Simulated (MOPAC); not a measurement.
**PM6-D3H4 run of CH2N2 (SMILES N#CN)**

Aim: the vertical ionisation energy of CH2N2 at PM6-D3H4, from 2 runs. 

The results are computed with MOPAC 23.2.5.

2 further runs of the same task are left out: 1 that didn't finish, 1 set aside as unsound or not needed.

## (1) The molecule

CH2N2: 5 atoms, total charge 0, spin state singlet. SMILES: `N#CN`. Geometry: optimised at PM6-D3H4.

Bond lengths: N1–C2 1.161 Å, C2–N3 1.376 Å, N3–H4 1.029 Å, N3–H5 1.029 Å. Angles: N1–C2–N3 174.9°, C2–N3–H4 113.4°, C2–N3–H5 113.4°, H4–N3–H5 114.7°.

## (2) Vibrational wavenumbers at PM6-D3H4

mol.mop reads:

```
THERMO FORCE CHARGE=0 PM6-D3H4 AUX(PRECISION=6) T=10M THREADS=1
job CH2N2
N#CN
N      0.451720 1    -1.284364 1     1.356049 1
C      0.200408 1    -0.524236 1     0.515031 1
N     -0.010023 1     0.322104 1    -0.549386 1
H     -0.932949 1     0.204582 1    -0.988247 1
H      0.251205 1     1.297580 1    -0.353007 1
```

On the command line:

```bash
$ mopac mol.mop
```

mol.out:

```text
MOPAC v23.2.5
PM6-D3H4 CALCULATION RESULTS
[...]
           Empirical Formula: C H2 N2  =     5 atoms
      MOLECULAR POINT GROUP   :   Cs
[...]
 DIPOLE           X         Y         Z       TOTAL
 POINT-CHG.     3.015    -0.796    -0.004     3.118
 HYBRID         0.832    -0.771    -0.003     1.135
 SUM            3.847    -1.567    -0.008     4.154
          GRADIENT NORM =   0.06937
[...]
          ZERO POINT ENERGY      19.530 KCAL/MOL
[...]
 FREQUENCY           459.51         N 1 -- C 2         +31.4% (111.2%)      0.0%
[...]
 FREQUENCY           490.42         N 1 -- C 2         +46.7% ( 91.7%)      0.0%
[...]
 FREQUENCY          1640.57         N 3 -- H 4         +47.0% ( 61.4%)      2.2%
[...]
 FREQUENCY          2335.78         N 1 -- C 2         +68.2% ( 98.2%)    100.0%
[...]
 FREQUENCY          2744.16         N 3 -- H 5         +49.6% ( 72.7%)     98.1%
[...]
 FREQUENCY          2833.70         N 3 -- H 5         +49.6% ( 68.4%)     98.1%
[...]
   TEMP. (K)   PARTITION FUNCTION   H.O.F.    ENTHALPY  HEAT CAPACITY ENTROPY
                                   KCAL/MOL   CAL/MOLE    CAL/K/MOL  CAL/K/MOL
 298.00  VIB.     0.1281D+01                   387.2468     3.8037     1.7910
         ROT.     0.5204D+04                   888.2803     2.9808    19.9857
         INT.     0.6665D+04                  1275.5272     6.7845    21.7768
         TRA.     0.2635D+27                  1480.4672     4.9680    37.1328
         TOT.                       37.580    2755.9943    11.7525    58.9095
 200.00  VIB.     0.1075D+01                   103.5972     1.9511     0.6614
         ROT.     0.2861D+04                   596.1613     2.9808    18.7971
[...]
           FORCE CONSTANT IN CARTESIAN COORDINATES (Millidynes/A)
    ATOM   CHEMICAL       X               Y               Z
   NUMBER   SYMBOL  FORCE CONSTANT  FORCE CONSTANT  FORCE CONSTANT
      1       N       19.571827        0.385530        0.387537
      2       C       25.103977        1.420442        2.234887
      3       N        9.715025        1.601829        6.754523
      4       H        1.715075        0.538513        3.359729
      5       H        1.713954        0.522646        3.376717
[...]
 * JOB ENDED NORMALLY *
[...]
```

Run time: 0.08 s. Hardware: 1 thread of Arm Neoverse N1, shared host.

## (3) The doublet cation: the energy at PM6-D3H4

job.mop reads:

```
DOUBLET 1SCF CHARGE=1 UHF DISP PM6-D3H4 AUX(PRECISION=6) T=10M THREADS=1
CH2N2

N      0.451720 +1    -1.284364 +1     1.356049 +1
C      0.200408 +1    -0.524236 +1     0.515031 +1
N     -0.010023 +1     0.322104 +1    -0.549386 +1
H     -0.932949 +1     0.204582 +1    -0.988247 +1
H      0.251205 +1     1.297580 +1    -0.353007 +1
```

On the command line:

```bash
$ mopac job.mop
```

job.out:

```text
MOPAC v23.2.5
PM6-D3H4 CALCULATION RESULTS
[...]
           Empirical Formula: C H2 N2  =     5 atoms
      MOLECULAR POINT GROUP   :   Cs
[...]
     SCF FIELD WAS ACHIEVED
[...]
                              SUM =        273.68901 KCAL/MOL = FINAL HEAT OF FORMATION
          TOTAL ENERGY            =       -497.54957 EV
          ELECTRONIC ENERGY       =      -1200.10275 EV
          CORE-CORE REPULSION     =        702.55319 EV
          COSMO AREA              =         76.52 SQUARE ANGSTROMS
          COSMO VOLUME            =         57.65 CUBIC ANGSTROMS
          IONIZATION POTENTIAL    =         19.262931 EV
          ALPHA SOMO LUMO (EV)    =        -19.827 -6.099
          BETA  SOMO LUMO (EV)    =        -19.263 -9.835
          NO. OF ALPHA ELECTRONS  =          8
          NO. OF BETA  ELECTRONS  =          7
          MOLECULAR WEIGHT        =         42.0402         POINT GROUP:  Cs
[...]
                             CARTESIAN COORDINATES
   1    N        0.451720000    -1.284364000     1.356049000
   2    C        0.200408000    -0.524236000     0.515031000
   3    N       -0.010023000     0.322104000    -0.549386000
   4    H       -0.932949000     0.204582000    -0.988247000
   5    H        0.251205000     1.297580000    -0.353007000
           Empirical Formula: C H2 N2  =     5 atoms
      MOLECULAR POINT GROUP   :   Cs
[...]
              NET ATOMIC CHARGES AND DIPOLE CONTRIBUTIONS
  ATOM NO.   TYPE          CHARGE      No. of ELECS.   s-Pop       p-Pop
    1          N           0.242881        4.7571     1.80196     2.95515
    2          C          -0.070510        4.0705     1.10161     2.96890
    3          N           0.233862        4.7661     1.43044     3.33570
    4          H           0.296874        0.7031     0.70313
    5          H           0.296892        0.7031     0.70311
 DIPOLE           X         Y         Z       TOTAL
 POINT-CHG.    -1.428     3.269    -2.965     4.639
 HYBRID        -0.231     0.654    -0.697     0.983
 SUM           -1.659     3.924    -3.662     5.617
[...]
                    (S**2)  =    0.802111
[...]
 * JOB ENDED NORMALLY *
[...]
```

Run time: 0.04 s. Hardware: 1 thread of Arm Neoverse N1, shared host.

## (4) Outcome

Level: PM6-D3H4.

```
                                          quantity           value
                run 2, PM6-D3H4: heat of formation   37.6 kcal/mol
       run 2, PM6-D3H4: lowest harmonic wavenumber        460 cm⁻¹
      run 2, PM6-D3H4: highest harmonic wavenumber       2834 cm⁻¹
                run 2, PM6-D3H4: zero-point energy     81.7 kJ/mol
                      doublet cation: total energy    -18.28461 Eh
        doublet cation: HOMO energy (over α and β)       -19.26 eV
        doublet cation: LUMO energy (over α and β)        -9.84 eV
                 doublet cation: dispersion energy    -0.60 kJ/mol
                 doublet cation: heat of formation  273.7 kcal/mol
                              doublet cation: ⟨S²⟩           0.802
vertical ionisation energy (to the doublet cation)       10.239 eV
```

**Reading.** The vertical ionisation energy comes to 10.24 eV (988 kJ/mol). All 9 modes (run 2, PM6-D3H4) are real, so the shape is a minimum at this level.
